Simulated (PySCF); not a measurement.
## Calibrating a computed adiabatic ionisation energy

Level of theory: ωB97X-D3(BJ)/ma-def2-TZVP single points in PySCF, grid level 2; every species was optimised with PBE0-D3(BJ)/ma-def2-SVP. The prefix ma- adds one diffuse s and one diffuse p function on all atoms but H. Zero-point energies come from unscaled PBE0-D3(BJ)/ma-def2-SVP harmonic frequencies.

```tsv
molecule	computed / eV	measured / eV
3-bromothiophene, `Brc1ccsc1` (C4H3BrS)	8.75	8.81
bromocyclopropane, `BrC1CC1` (C3H5Br)	9.52	9.56
`FC(F)=CCl` (C2HClF2)	9.64	9.80
methyl bromide, `CBr` (CH3Br)	10.59	10.54
`BrCBr` (CH2Br2)	10.75	?
methyl chloride, `CCl` (CH3Cl)	11.21	11.26
tetrachloromethane, `ClC(Cl)(Cl)Cl` (CCl4)	11.27	11.47
chlorofluoromethane, `FCCl` (CH2ClF)	11.62	11.74
```

Fit a straight line to the complete rows and predict the measured value of `BrCBr` (CH2Br2).

measured = -0.083 + 1.016·computed (7 points, rms 0.08 eV, correlation 0.997). At 10.75 this gives 10.84 eV; the measured value is 10.41 eV, so the fit is off by 0.43. That is 5.7 times the rms, an unusual miss.

Measured values: NIST Chemistry WebBook, evaluated or the median of agreeing entries.

Notes. bromocyclopropane: C3 and C4 are equivalent in the parent, but the relaxed radical cation is symmetry-broken (Cs to C1), which is often an artefact of the method; its spin populations, distances and adiabatic value belong to that structure; dibromomethane: the relaxed radical cation lies 0.06 eV above the vertical state, which can't hold for one state at its own minimum: the two belong to different states, or the structure misses this level's minimum, so vertical and adiabatic values aren't comparable; the value from this structure is no true adiabatic energy; tetrachloromethane: Cl1 and Cl3 are equivalent in the parent, but the relaxed radical cation is symmetry-broken (Td to C2v), as a Jahn-Teller-type distortion or an artefact of the method; its spin populations, distances and adiabatic value belong to that structure.

(dibromomethane) Structures, frequencies and single points took 10 min of wall time on 1 thread of Arm Neoverse V2 (shared host), launched as `OMP_NUM_THREADS=1 python redox_run.py task.json out`.
